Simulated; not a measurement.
# AlFH5N: two geometries relaxed

Aim: relax the geometries before and after the reaction (ligand exchange), and see whether they are two minima and how far apart in energy. Meant to form: Al1–F7, H8–N2; to break: Al1–N2, H8–F7. The start is a guess near the saddle point, from which both ends are pulled out.

All numbers below are computed with an electronic-structure code (RKS PBE0-D4/def2-SVP).

## 1. The structure to begin with

Bond lengths: Al1–N2 2.270 Å, N2–H3 1.060 Å, N2–H4 1.060 Å, Al1–H5 1.560 Å, Al1–H6 1.560 Å, Al1–F7 1.990 Å. Angles: Al1–N2–H3 120.0°, Al1–N2–H4 120.0°, H3–N2–H4 120.0°, N2–Al1–H5 120.0°, N2–Al1–H6 120.0°, N2–Al1–F7 71.6°, H5–Al1–H6 120.0°, H5–Al1–F7 105.4°, H6–Al1–F7 92.8°.

As a file:

```xyz
8

Al    0.0000    0.0000    0.0000
N     0.0000    0.0000    2.2700
H    -0.8770   -0.2713    2.8000
H     0.8770    0.2713    2.8000
H     1.3510    0.0000   -0.7800
H    -1.3510    0.0000   -0.7800
F    -0.2489    1.8720    0.6275
H    -0.1681    1.2645    1.7547
```

## 2. A restrained relaxation towards end A

Springs on the bonds that form and break draw the guess towards this end; the thresholds are loose.

input.yaml reads:

```yaml
crystal:
  periodic: [false, false, false]
  atoms:
    - { symbol: Al, position_ang: [0.0, 0.0, 0.0] }
    - { symbol: "N", position_ang: [0.0, 0.0, 2.27] }
    - { symbol: H, position_ang: [-0.877, -0.2713, 2.8] }
    - { symbol: H, position_ang: [0.877, 0.2713, 2.8] }
    - { symbol: H, position_ang: [1.351, 0.0, -0.78] }
    - { symbol: H, position_ang: [-1.351, 0.0, -0.78] }
    - { symbol: F, position_ang: [-0.2489, 1.872, 0.6275] }
    - { symbol: H, position_ang: [-0.1681, 1.2645, 1.7547] }
basis:
  gaussian: { orbitals: def2-SVP }
hamiltonian:
  xc: pbe0
  dispersion: d4
relax:
  f_tol: 0.15
  max_steps: 25
  restrain:
    - { distance: [0, 6], at: 2.89, k: 30.0 }
    - { distance: [7, 1], at: 2.26, k: 30.0 }
    - { distance: [0, 1], at: 1.92, k: 30.0 }
    - { distance: [7, 6], at: 0.92, k: 30.0 }
```

Run with:

```console
dft run input.yaml --threads 1 --pin off --max-ram 2048MiB --backend cpu --events-out ev --progress --plain --runs-dir out
```

What it wrote, shortened:

```text
Warning: RAYON_NUM_THREADS=1 ignored (pool sized by the plan → 1); use --threads N
[...]
Functional definition: PBE0
[...]
746 factors; integrals over basis functions are off by at most 3.6e-4 eV
[...]
mean field -10872.69267015 eV, -399.5640858522 hartree, gradient 4.5e-5 eV, S^2 0.000000; 0 other end points of the search recorded, 0 dependent functions left out
[...]
reference -10872.69269919 eV, -399.5640869193 hartree; 17, 17 occupied and 54, 54 virtual orbitals, 746 factors
relax step   1: F+E_penalty+E_count = -10872.77356681 eV  Δ(F+E_penalty+E_count) = +0.000e0 eV  max|allowed force component| = 2.834e0 eV/Å  E_restraint = 27.69226934 eV  max|allowed force component, restraints' pulls added| = 2.746e1 eV/Å  Δτ_max = 0.0000 Å  (23 SCF iters, accepted)
[...]
relax step   7: F+E_penalty+E_count = -10873.04577113 eV  Δ(F+E_penalty+E_count) = -1.014e-1 eV  max|allowed force component| = 1.594e0 eV/Å  E_restraint = 0.03455524 eV  max|allowed force component, restraints' pulls added| = 2.633e-1 eV/Å  Δτ_max = 0.1104 Å  (26 SCF iters, accepted)
[...]
relax step   8: F+E_penalty+E_count = -10873.04840025 eV  Δ(F+E_penalty+E_count) = -2.629e-3 eV  max|allowed force component| = 1.435e0 eV/Å  E_restraint = 0.03648153 eV  max|allowed force component, restraints' pulls added| = 9.050e-2 eV/Å  Δτ_max = 0.0299 Å  (24 SCF iters, accepted)
  distance Al 0 - F 6 = 2.8806 Å
  distance H 7 - N 1 = 2.2471 Å
  distance Al 0 - N 1 = 1.8743 Å
  distance H 7 - F 6 = 0.9293 Å
746 factors; integrals over basis functions are off by at most 9.3e-4 eV
mean field -10872.96911682 eV, -399.5742450801 hartree, gradient 9.0e-5 eV, S^2 0.000000; 1 other end points of the search recorded, 0 dependent functions left out
[...]
reference -10872.96914481 eV, -399.5742461087 hartree; 17, 17 occupied and 54, 54 virtual orbitals, 746 factors
Total energy: -10873.04842824 eV, -399.5771597210 hartree
Atom 0 at     0.007577    -0.200963     0.155887 Å, force     0.065537     0.351911     1.412788 eV/Å
Atom 1 at     0.016400    -0.128198     2.028709 Å, force    -0.124713     0.294364    -1.435382 eV/Å
Atom 2 at    -0.789683    -0.403899     2.580944 Å, force    -0.001781     0.000774     0.039523 eV/Å
Atom 3 at     0.862629    -0.216994     2.583639 Å, force    -0.010130    -0.006053    -0.033868 eV/Å
Atom 4 at     1.431666    -0.125821    -0.528389 Å, force    -0.000799    -0.000976    -0.024328 eV/Å
Atom 5 at    -1.381808    -0.429906    -0.565731 Å, force    -0.006686    -0.006792     0.044612 eV/Å
Atom 6 at    -0.315101     2.580036     0.834167 Å, force     0.006971    -0.108938    -0.303224 eV/Å
Atom 7 at    -0.248680     2.062246     1.602974 Å, force     0.071602    -0.524289     0.299878 eV/Å
Dipole moment:     0.023822    -0.314448     0.458953 e Å
```

Wall time 18 s (1 thread of Arm Neoverse V2, shared host); peak memory 0.14 GiB.

The steps of the relaxation:

```
step  energy from step 1 (eV)  largest force component (eV/Å)
   1                   0.0000                          2.8336
   2                   0.5238                          2.1111
   3                   0.5967                          1.7816
   4                   0.3462                          1.5773
   5                  -0.1256                          1.1123
   6                  -0.1708                          1.5637
   7                  -0.2722                          1.5944
   8                  -0.2748                          1.4354
```

Step 1 is the start. Energies and forces in the table leave out the springs, which the log lists apart; the run stops on the force with the springs' pull added.

After: Bond lengths: Al1–N2 1.874 Å, N2–H3 1.015 Å, N2–H4 1.016 Å, Al1–H5 1.582 Å, Al1–H6 1.582 Å, F7–H8 0.929 Å. Angles: Al1–N2–H3 122.0°, Al1–N2–H4 123.1°, H3–N2–H4 109.9°, N2–Al1–H5 115.2°, N2–Al1–H6 117.7°, H5–Al1–H6 126.9°.

Pairs that crossed the distance rule for bonds on the way: came closer F7–H8; moved apart Al1–F7.

## 3. End point A

It starts where the restrained run ended.

input.yaml reads:

```yaml
crystal:
  periodic: [false, false, false]
  atoms:
    - { symbol: Al, position_ang: [0.007577, -0.200963, 0.155887] }
    - { symbol: "N", position_ang: [0.0164, -0.128198, 2.028709] }
    - { symbol: H, position_ang: [-0.789683, -0.403899, 2.580944] }
    - { symbol: H, position_ang: [0.862629, -0.216994, 2.583639] }
    - { symbol: H, position_ang: [1.431666, -0.125821, -0.528389] }
    - { symbol: H, position_ang: [-1.381808, -0.429906, -0.565731] }
    - { symbol: F, position_ang: [-0.315101, 2.580036, 0.834167] }
    - { symbol: H, position_ang: [-0.24868, 2.062246, 1.602974] }
basis:
  gaussian: { orbitals: def2-SVP }
hamiltonian:
  xc: pbe0
  dispersion: d4
relax:
  f_tol: 0.03
  max_steps: 50
```

Run with:

```console
dft run input.yaml --threads 1 --pin off --max-ram 2048MiB --backend cpu --events-out ev --progress --plain --runs-dir out
```

What it wrote, shortened:

```text
Warning: RAYON_NUM_THREADS=1 ignored (pool sized by the plan → 1); use --threads N
[...]
[... 1 set-up line as earlier in the session ...]
[...]
740 factors; integrals over basis functions are off by at most 5.4e-4 eV
[...]
mean field -10872.96910773 eV, -399.5742447459 hartree, gradient 1.3e-5 eV, S^2 0.000000; 0 other end points of the search recorded, 0 dependent functions left out
[...]
reference -10872.96913640 eV, -399.5742457994 hartree; 17, 17 occupied and 54, 54 virtual orbitals, 740 factors
relax step   1: F+E_penalty+E_count = -10873.04839116 eV  Δ(F+E_penalty+E_count) = +0.000e0 eV  max|allowed force component| = 1.435e0 eV/Å  Δτ_max = 0.0000 Å  (24 SCF iters, accepted)
[...]
relax step   4: F+E_penalty+E_count = -10873.71794590 eV  Δ(F+E_penalty+E_count) = -2.175e-1 eV  max|allowed force component| = 9.502e-1 eV/Å  Δτ_max = 0.1952 Å  (24 SCF iters, accepted)
[...]
reference -10875.05201775 eV, -399.6507902773 hartree; 17, 17 occupied and 54, 54 virtual orbitals, 741 factors
Total energy: -10875.13551874 eV, -399.6538588821 hartree
Atom 0 at    -0.065600     0.445004     0.014853 Å, force     0.002262     0.004123    -0.004340 eV/Å
Atom 1 at    -0.027393     0.243869     2.067693 Å, force    -0.019392    -0.023999     0.018714 eV/Å
Atom 2 at    -0.834754    -0.253284     2.446749 Å, force     0.014934     0.012577    -0.010439 eV/Å
Atom 3 at     0.816280    -0.198316     2.433670 Å, force     0.007127    -0.000743    -0.004218 eV/Å
Atom 4 at     1.408663    -0.019518    -0.390956 Å, force    -0.002967    -0.000620     0.000688 eV/Å
Atom 5 at    -1.356640    -0.407719    -0.384331 Å, force     0.001505     0.000608     0.002166 eV/Å
Atom 6 at    -0.299436     2.123655     0.083132 Å, force     0.001678    -0.003246     0.004752 eV/Å
Atom 7 at    -0.058120     1.202810     2.421391 Å, force    -0.005148     0.011301    -0.007322 eV/Å
Dipole moment:     0.053757    -0.359586     1.153362 e Å
```

Run time: 28 s. Hardware: 1 thread of Arm Neoverse V2, shared host; peak memory 0.14 GiB.

The steps of the relaxation:

```
step  energy from step 1 (eV)  largest force component (eV/Å)
   1                   0.0000                          1.4354
   2                  -0.2327                          0.7543
   3                  -0.4520                          0.9239
   4                  -0.6696                          0.9502
   5                  -0.9109                          1.4709
   6                  -1.2709                          3.5669
   7                  -1.3418                          6.5806
   8                  -1.8146                          0.9450
   9                  -2.0118                          0.5569
  10                  -2.0299                          1.1450
  11                  -2.0807                          0.1052
  12                  -2.0854                          0.1661
  13                  -2.0871                          0.0240
```

Step 1 is the start.

After: Bond lengths: Al1–N2 2.063 Å, N2–H3 1.021 Å, N2–H4 1.020 Å, Al1–H5 1.598 Å, Al1–H6 1.598 Å, Al1–F7 1.696 Å, N2–H8 1.023 Å. Angles: Al1–N2–H3 113.7°, Al1–N2–H4 114.5°, Al1–N2–H8 104.6°, H3–N2–H4 108.0°, H3–N2–H8 107.7°, H4–N2–H8 107.9°, N2–Al1–H5 102.0°, N2–Al1–H6 102.2°, N2–Al1–F7 93.4°, H5–Al1–H6 121.8°, H5–Al1–F7 115.2°, H6–Al1–F7 115.3°.

Pairs that crossed the distance rule for bonds on the way: came closer Al1–F7, N2–H8; moved apart F7–H8.

(Part 1 of 2 ends here.)
